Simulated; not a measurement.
Breaking the C1–H2 bond in CH4 (SMILES C) (multiplicity 1 held, fragments rigid). Energies count from the point at 1.089 Å.
Geometry at that point (charge 0, multiplicity 1):
```
atom    x (Å)    y (Å)    z (Å)
----  -------  -------  -------
C      0.0000   0.0000   0.0000
H     -0.7100  -0.2734  -0.7794
H      0.1263   1.0818   0.0128
H     -0.3757  -0.3331   0.9665
H      0.9594  -0.4752  -0.2000
```

Signs of static correlation in cc-pVDZ, with CASSCF(2,2), from runs.

| R (Å) | T1 of restricted CCSD | ⟨S²⟩ of UHF | largest double amplitude of restricted CCSD | weight of the CASSCF reference in MRCISD | CASSCF natural occupations |
|---|---|---|---|---|---|
| 0.871 | 0.006 | 0.000 | 0.032 | 0.942 | 1.99 0.01 |
| 0.980 | 0.005 | 0.000 | 0.032 | 0.942 | 1.99 0.01 |
| 1.089 | 0.005 | 0.000 | 0.032 | 0.942 | 1.98 0.02 |
| 1.198 | 0.006 | 0.000 | 0.042 | 0.942 | 1.98 0.02 |
| 1.307 | 0.007 | 0.000 | 0.048 | 0.941 | 1.97 0.03 |
| 1.470 | 0.009 | 0.000 | 0.067 | 0.941 | 1.94 0.06 |
| 1.634 | 0.013 | 0.000 | 0.122 | 0.942 | 1.91 0.09 |
| 1.906 | 0.021 | 0.529 | 0.218 | 0.942 | 1.83 0.17 |
| 2.178 | 0.032 | [?] | 0.322 | 0.943 | 1.71 0.29 |
| 2.505 | 0.048 | 0.923 | 0.457 | 0.943 | 1.53 0.47 |
| 2.941 | 0.068 | 0.983 | [?] | 0.943 | 1.32 0.68 |
| 3.485 | 0.085 | 1.003 | 0.799 | 0.944 | 1.15 0.85 |

**Question.** What belongs in the gaps?

**Answer.** 
- 2.178, ⟨S²⟩ of UHF: 0.791
- 2.941, largest double amplitude of restricted CCSD: 0.633

Doubts at one or more of the structures used: a restricted determinant that unrestricted orbitals would lower (R-CCSD(T)/cc-pVDZ); other coupled-cluster roots lie near (R-CCSD(T)/cc-pVDZ); T1 above 0.05 (R-CCSD(T)/cc-pVDZ, U-CCSD(T)/cc-pVDZ); a spin-contaminated determinant (U-CCSD(T)/cc-pVDZ).
